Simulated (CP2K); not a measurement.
**Two attempts at CH2FN (SMILES N=CF)**

Aim: the energy of CH2FN at PM3.

The results are computed with CP2K 2026.2.

## (1) The system as given

CH2FN has 5 atoms, charge 0, and is taken as a singlet. As SMILES, `N=CF`. Geometry: relaxed at PBE0-D4/def2-TZVP.

Bond lengths: N1–C2 1.242 Å, C2–F3 1.328 Å, N1–H4 1.016 Å, C2–H5 1.092 Å. Angles: N1–C2–F3 120.0°, N1–C2–H5 129.8°, F3–C2–H5 110.2°, C2–N1–H4 110.6°.

## (2) The input as first written

molecule.inp

```
&GLOBAL
  PROJECT molecule
  RUN_TYPE ENERGY
  PRINT_LEVEL MEDIUM
&END GLOBAL

&FORCE_EVAL
  METHOD QS
  &DFT
    CHARGE 1
    &QS
      METHOD PM3
      EPS_DEFAULT 1.0E-10
      &SE
        &COULOMB
          CUTOFF [angstrom] 50
          RC_RANGE [angstrom] 0
        &END COULOMB
        &EXCHANGE
          CUTOFF [angstrom] 50
          RC_RANGE [angstrom] 0
        &END EXCHANGE
      &END SE
    &END QS
    # no periodic images
    &POISSON
      PERIODIC NONE
      POISSON_SOLVER ANALYTIC
    &END POISSON
    &SCF
      SCF_GUESS ATOMIC
      EPS_SCF 1.0E-07
      MAX_SCF 100
      ADDED_MOS 4
      &DIAGONALIZATION
        ALGORITHM STANDARD
      &END DIAGONALIZATION
      &MIXING
        METHOD DIRECT_P_MIXING
        ALPHA 0.4
      &END MIXING
    &END SCF
    &PRINT
      &MOMENTS
        PERIODIC F
        REFERENCE COM
        MAX_MOMENT 1
      &END MOMENTS
      &MO ON
        ENERGIES T
        OCCUPATION_NUMBERS T
        NDIGITS 6
        &EACH
          QS_SCF 0
        &END EACH
        ADD_LAST NUMERIC
      &END MO
      &HIRSHFELD OFF
      &END HIRSHFELD
    &END PRINT
  &END DFT
  # structure
  &SUBSYS
    &CELL
      ABC 14.6 13.9 13.2
      PERIODIC NONE
    &END CELL
    &COORD
      N      6.630850     6.445000     6.233450
      C      7.647250     6.864900     6.810550
      F      8.593150     6.014600     7.194050
      H      6.006850     7.213500     6.005950
      H      7.925550     7.885400     7.080850
    &END COORD
  &END SUBSYS
&END FORCE_EVAL
```

Command:

```sh
$ OMP_NUM_THREADS=1 cp2k.psmp -i molecule.inp > molecule.out 2>&1
```

Output:

```text
CP2K| version string:                                       CP2K version 2026.2
 CP2K| Input file name                                              molecule.inp

[... 33 lines left out ...]
 SEMIEMPIRICAL|                            Exchange Integral cutoff/taper values
 SEMIEMPIRICAL| Cutoff [a.u.]                                             94.486
 SEMIEMPIRICAL| Taper  [a.u.]                                             94.486
 SEMIEMPIRICAL| Range  [a.u.]                                              0.000

 *******************************************************************************
 *   ___                                                                       *
 *  /   \                                                                      *
 * [ABORT]                                                                     *
 *  \___/            Use the LSD option for an odd number of electrons         *
 *    |                                                                        *
 *  O/|                                                                        *
 * /| |                                                                        *
 * / \                                                   qs_environment.F:2033 *
 *******************************************************************************

 ===== Routine Calling Stack =====

            2 qs_init_subsys
            1 CP2K
```

It took 1.1 s on 1 thread of Intel Xeon Platinum 8488C (Sapphire Rapids), shared host; peak memory 0.17 GiB.

## (3) Reading the log

The program refused the input.

The log says `\___/            Use the LSD option for an odd number of electrons`. What is wrong: the electron count doesn't fit the spin or reference typed: an even count needs an odd multiplicity, an odd count an even one. To mend it: charge 0 in place of 1. That is the species meant; for the charge typed, the multiplicity would have to change.

## (4) Second attempt

molecule.inp: that of step 2 with these lines changed.

```diff
@@ -1,11 +1,4 @@
-&GLOBAL
-  PROJECT molecule
-  RUN_TYPE ENERGY
-  PRINT_LEVEL MEDIUM
-&END GLOBAL
-
 &FORCE_EVAL
-  METHOD QS
+  METHOD Quickstep
   &DFT
-    CHARGE 1
     &QS
@@ -24,3 +17,2 @@
     &END QS
-    # no periodic images
     &POISSON
@@ -61,3 +53,2 @@
   &END DFT
-  # structure
   &SUBSYS
@@ -76 +67,7 @@
 &END FORCE_EVAL
+
+&GLOBAL
+  PROJECT_NAME molecule
+  RUN_TYPE ENERGY
+  PRINT_LEVEL MEDIUM
+&END GLOBAL
```

Command:

```sh
$ OMP_NUM_THREADS=1 cp2k.psmp -i molecule.inp -o molecule.out
```

Output:

```text
CP2K| version string:                                       CP2K version 2026.2
[...]
 GLOBAL| Method name                                                        CP2K
[...]
 GLOBAL| Run type                                                         ENERGY
[...]
                             - Atoms:                                          5
[...]
                             - Spherical basis functions:                     14
[...]
 Number of electrons:                                                         18
[...]
     1 P_Mix/Diag. 0.40E+00    0.0     0.70312517       -23.9539573441 -2.40E+01
[...]
    20 DIIS/Diag.  0.27E-07    0.0     0.00000010       -27.6047577178 -5.68E-14
  *** SCF run converged in    20 steps ***
  Core-core repulsion energy [eV]:                            826.02249403613348
  Core Hamiltonian energy [eV]:                             -1250.58804750202580
  Two-electron integral energy [eV]:                         -653.19621012299206
  Electronic energy [eV]:                                   -1577.18615256352177
  Total energy [eV]:                                         -751.16365852738818
  Atomic reference energy [eV]:                               750.15599870147832
  Heat of formation [kcal/mol]:                               -23.23718945475694
[...]
 SE_DIPOLE| Moment [Debye]          0.43355769      -2.70693047      -0.11102081
 SE_DIPOLE| Derivative [a.u.]       0.00000000       0.00000000       0.00000000
 ENERGY| Total FORCE_EVAL ( QS ) energy [hartree]            -27.604757717840332
[...]
```

Run time: 1.1 s. Hardware: 1 thread of Intel Xeon Platinum 8488C (Sapphire Rapids), shared host; peak memory 0.18 GiB.

## (5) Summary of results

At PM3:

```
         quantity           value
     total energy    -27.60476 Eh
    dipole moment          2.74 D
      HOMO energy       -10.97 eV
      LUMO energy         0.70 eV
    HOMO–LUMO gap        11.66 eV
heat of formation  -23.2 kcal/mol
```
